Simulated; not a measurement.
**Worked example: the enthalpy of C4H9NO → C4H7N + H2O**

Species: C4H9NO (isobutyramide) `CC(C)C(N)=O`, singlet; C4H7N (isobutyronitrile) `CC(C)C#N`, singlet; H2O (water) `O`, singlet. 

Shapes, held fixed at every level: PBE0-D4/def2-TZVP. Flexible molecules stand in one conformer, not always the lowest. Programs: an electronic-structure code. The zero-point and thermal terms to 298 K, harmonic and unscaled (PBE0-D4/def2-TZVP), stand in the table.

At BHLYP-D4/def2-TZVPP; 1 Eh = 2625.50 kJ/mol:

```
species  energy (Eh)  H(298 K) − E (kJ/mol)  tabulated ΔfH (kJ/mol)
 C4H9NO  -287.801517                  366.1                  -282.6
  C4H7N  -211.337479                  287.8                   +23.4
    H2O   -76.423300                   66.4                  -241.8
```

**Question.** Work out the reaction enthalpy at 298 K from the calculation and from the table of heats.

**Answer.** 
1. Electronic: (-211.337479) + (-76.423300) − [(-287.801517)] = 0.040738 Eh = +107.0 kJ/mol.
2. Zero-point and thermal: (287.8) + (66.4) − [(366.1)] = -11.9 kJ/mol.
3. Computed ΔH = +95.1 kJ/mol.
4. From the heats of formation (Active Thermochemical Tables, CRC Handbook of Chemistry and Physics): (23.4) + (-241.8) − [(-282.6)] = +64.2 kJ/mol.
5. Computed less tabulated: +30.9 kJ/mol. Tabulated heats carry uncertainties of their own.

Time and hardware: 6 timed runs behind this (inputs of 3 to 15 atoms) took 0.25 s to 1.7 min of wall time each (median 1.8 s), on 2 to 4 threads of AMD EPYC 7R13 or Intel Xeon Platinum 8488C (where recorded), plus one NVIDIA H100 GPU for 2 of the runs. Some hosts and some GPUs were shared, so the times are rough. The program was a development build.
